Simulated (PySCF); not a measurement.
# C2H2O2S (SMILES O=C1SC1O): MP2/ccECP-cc-pVDZ (core potential)

Aim: the vertical ionisation energy of C2H2O2S at MP2/ccECP-cc-pVDZ (core potential), from 2 runs. The job is set up through a Python script.

Program for the calculation: PySCF 2.14.0.

### Step 1. Starting point

C2H2O2S has 7 atoms, charge 0, and is taken as a singlet. SMILES: `O=C1SC1O`. Geometry: relaxed at PBE0-D4/def2-TZVP. This is one conformer, not always the lowest.

Bond lengths: O1–C2 1.188 Å, C2–S3 1.743 Å, C2–C4 1.460 Å, S3–C4 1.902 Å, C4–O5 1.357 Å, C4–H6 1.085 Å, O5–H7 0.964 Å. Some angles: O1–C2–S3 142.3°, O1–C2–C4 145.1°, S3–C2–C4 72.3°, C2–S3–C4 47.0°, C2–C4–S3 60.8°, C2–C4–O5 123.1°, S3–C4–O5 120.8°, C2–C4–H6 119.6°, S3–C4–H6 112.0°, O5–C4–H6 111.2°.

### Step 2. The energy at MP2/ccECP-cc-pVDZ (core potential)

File calc.py:

```python
# O=C1SC1O
from pyscf import gto, mp

molecule = gto.M(
    atom='''
O     -1.124954     3.743736     0.152123
C     -0.525533     1.669006     0.765717
S      1.113805     0.009827     3.090080
C     -0.439550    -0.980957     0.003402
O      0.972642    -1.827365    -1.963614
H     -2.073596    -2.178287     0.314072
H      2.193027    -0.564272    -2.447762
''',
    ecp={'O': 'ccecp', 'C': 'ccecp', 'S': 'ccecp', 'H': 'ccecp'},
    unit='bohr',
    max_memory=1860,
    basis='ccecp-cc-pvdz',
    verbose=4,
)

mf = molecule.RHF()
mf.conv_tol = 1e-10
mf.kernel()
if not mf.converged:
    mf = mf.newton().run(mf.mo_coeff, mf.mo_occ)

pt = mp.MP2(mf).run()
e_tot = pt.e_tot
print('Final energy', e_tot)
```

Run with:

```sh
$ OMP_NUM_THREADS=1 python calc.py
```

The log of the run:

```text
PySCF version 2.14.0

[INPUT] num. atoms = 7
[INPUT] num. electrons = 28
[INPUT] charge = 0
[INPUT] spin (= nelec alpha-beta = 2S) = 0
[INPUT] symmetry False subgroup None
[INPUT] Mole.unit = bohr
[INPUT] Symbol           X                Y                Z      unit          X                Y                Z       unit  Magmom
[INPUT]  1 O     -0.595300020133   1.981099774901   0.080500024857 AA   -1.124954000000   3.743736000000   0.152123000000 Bohr   0.0
[INPUT]  2 C     -0.278100087186   0.883199940089   0.405199986414 AA   -0.525533000000   1.669006000000   0.765717000000 Bohr   0.0
[INPUT]  3 S      0.589400223409   0.005200224452   1.635199915920 AA    1.113805000000   0.009827000000   3.090080000000 Bohr   0.0
[INPUT]  4 C     -0.232599843060  -0.519100089292   0.001800260872 AA   -0.439550000000  -0.980957000000   0.003402000000 Bohr   0.0
[INPUT]  5 O      0.514699980784  -0.966999914033  -1.039099779843 AA    0.972642000000  -1.827365000000  -1.963614000000 Bohr   0.0
[INPUT]  6 H     -1.097299747855  -1.152699839243   0.166199744988 AA   -2.073596000000  -2.178287000000   0.314072000000 Bohr   0.0
[INPUT]  7 H      1.160499911332  -0.298599883160  -1.295299868156 AA    2.193027000000  -0.564272000000  -2.447762000000 Bohr   0.0

nuclear repulsion = 83.4275449563626
number of shells = 31
number of NR pGTOs = 253
number of NR cGTOs = 75
basis = ccecp-cc-pvdz
ecp = {'O': 'ccecp', 'C': 'ccecp', 'S': 'ccecp', 'H': 'ccecp'}

******** <class 'pyscf.scf.hf.RHF'> ********
method = RHF
initial guess = minao
damping factor = 0
level_shift factor = 0
DIIS = <class 'pyscf.scf.diis.CDIIS'>
diis_start_cycle = 1
diis_space = 8
diis_damp = 0
SCF conv_tol = 1e-10
SCF conv_tol_grad = None
SCF max_cycles = 50
direct_scf = True
direct_scf_tol = 1e-13
Set gradient conv threshold to 1e-05
Initial guess from minao.
init E= -53.9895070179683
  HOMO = -0.288348648990172  LUMO = -0.0222985791981443  gap/eV = 7.23959
cycle= 1 E= -53.4499626424514  delta_E= 0.54  |g|= 0.82  |ddm|=  4.7
  HOMO = -0.38222417089182  LUMO = 0.0466637601796878  gap/eV = 11.67064
cycle= 2 E= -53.5209390873923  delta_E= -0.071  |g|= 0.645  |ddm|= 1.86
  HOMO = -0.397693472944058  LUMO = 0.0899276815487176  gap/eV = 13.26885
cycle= 3 E= -53.6047354196671  delta_E= -0.0838  |g|= 0.066  |ddm|= 0.828
  HOMO = -0.398503868113671  LUMO = 0.0990731326996952  gap/eV = 13.53976
cycle= 4 E= -53.6069428470433  delta_E= -0.00221  |g|= 0.0288  |ddm|= 0.17
  HOMO = -0.3991453090672  LUMO = 0.0981904716634807  gap/eV = 13.53320
cycle= 5 E= -53.6073801787571  delta_E= -0.000437  |g|= 0.0121  |ddm|= 0.0701
  HOMO = -0.39969571885398  LUMO = 0.0997099726533199  gap/eV = 13.58952
cycle= 6 E= -53.6075532154358  delta_E= -0.000173  |g|= 0.00565  |ddm|= 0.0485
  HOMO = -0.399652171235576  LUMO = 0.100091722575439  gap/eV = 13.59872
cycle= 7 E= -53.6075922964761  delta_E= -3.91e-05  |g|= 0.00127  |ddm|= 0.0311
  HOMO = -0.399724079452885  LUMO = 0.100304570987448  gap/eV = 13.60647
cycle= 8 E= -53.6075934496836  delta_E= -1.15e-06  |g|= 0.000436  |ddm|= 0.0047
  HOMO = -0.39968698159703  LUMO = 0.100262620482027  gap/eV = 13.60432
cycle= 9 E= -53.6075935495194  delta_E= -9.98e-08  |g|= 0.000121  |ddm|= 0.00126
  HOMO = -0.399684919301056  LUMO = 0.100268449523253  gap/eV = 13.60442
cycle= 10 E= -53.6075935610561  delta_E= -1.15e-08  |g|= 4.76e-05  |ddm|= 0.000434
  HOMO = -0.399683630448113  LUMO = 0.100266200295023  gap/eV = 13.60433
cycle= 11 E= -53.6075935632675  delta_E= -2.21e-09  |g|= 1.98e-05  |ddm|= 0.000197
  HOMO = -0.399682565081827  LUMO = 0.100266052213755  gap/eV = 13.60429
cycle= 12 E= -53.6075935637309  delta_E= -4.63e-10  |g|= 1.01e-05  |ddm|= 9.73e-05
  HOMO = -0.399682094832773  LUMO = 0.100265888972123  gap/eV = 13.60428
cycle= 13 E= -53.607593563833  delta_E= -1.02e-10  |g|= 4.6e-06  |ddm|= 4.08e-05
  HOMO = -0.399681851058571  LUMO = 0.100265851098527  gap/eV = 13.60427
cycle= 14 E= -53.6075935638612  delta_E= -2.81e-11  |g|= 2.04e-06  |ddm|= 2.68e-05
  HOMO = -0.399681907095238  LUMO = 0.100265858765531  gap/eV = 13.60427
Extra cycle  E= -53.6075935638653  delta_E= -4.09e-12  |g|= 1.3e-06  |ddm|= 5.32e-06
converged SCF energy = -53.6075935638653

******** <class 'pyscf.mp.mp2.RMP2'> ********
nocc = 14, nmo = 75
E(RMP2) = -54.3410288995398  E_corr = -0.733435335674542
E(SCS-RMP2) = -54.3166362770069  E_corr = -0.709042713141652
E_corr(same-spin) = -0.197399641924383
E_corr(oppo-spin) = -0.536035693750159
Final energy -54.34102889953979
```

It took 4.8 s on 1 thread of Arm Neoverse V2, shared host; peak memory 0.17 GiB.

### Step 3. The doublet cation at the same level

File calc.py:

```python
from pyscf import gto, mp

system = gto.M(
    atom='''
O     -1.124954     3.743736     0.152123
C     -0.525533     1.669006     0.765717
S      1.113805     0.009827     3.090080
C     -0.439550    -0.980957     0.003402
O      0.972642    -1.827365    -1.963614
H     -2.073596    -2.178287     0.314072
H      2.193027    -0.564272    -2.447762
''',
    verbose=3,
    ecp='ccecp',
    spin=1,
    unit='bohr',
    basis='ccecp-cc-pvdz',
    charge=1,
    max_memory=1860,
)

hf = system.UHF()
hf.conv_tol = 1e-10
hf.kernel()
if not hf.converged:
    hf = hf.newton().run(hf.mo_coeff, hf.mo_occ)

pt = mp.MP2(hf).run()
energy = pt.e_tot
print(f'total energy: {energy:.8f} hartree')
```

Run with:

```sh
$ OMP_NUM_THREADS=1 python calc.py
```

The log of the run:

```text
converged SCF energy = -53.2618770270401  <S^2> = 0.80177865  2S+1 = 2.0511252
E(UMP2) = -53.9589193197003  E_corr = -0.697042292660193
E(SCS-UMP2) = -53.935458849578  E_corr = -0.673581822537868
total energy: -53.95891932 hartree
```

Wall time 6 s (1 thread of Arm Neoverse V2, shared host); peak memory 0.18 GiB.

### Step 4. Results

Level: MP2/ccECP-cc-pVDZ (core potential).

```
                                                                  quantity         value
                                             singlet C2H2O2S: total energy  -54.34103 Eh
                     singlet C2H2O2S: dipole moment (Hartree–Fock density)        1.78 D
                      singlet C2H2O2S: HOMO energy (Hartree–Fock orbitals)     -10.88 eV
                      singlet C2H2O2S: LUMO energy (Hartree–Fock orbitals)       2.73 eV
                    singlet C2H2O2S: HOMO–LUMO gap (Hartree–Fock orbitals)      13.60 eV
                                       singlet C2H2O2S: correlation energy    -733.4 mEh
                                              doublet cation: total energy  -53.95892 Eh
doublet cation: HOMO energy (Hartree–Fock orbitals) (highest over α and β)     -17.73 eV
 doublet cation: LUMO energy (Hartree–Fock orbitals) (lowest over α and β)      -7.27 eV
                                        doublet cation: correlation energy    -697.0 mEh
                         doublet cation: ⟨S²⟩ of the reference determinant         0.802
                        vertical ionisation energy (to the doublet cation)     10.398 eV
```

The vertical ionisation energy comes to 10.40 eV (240 kcal/mol).
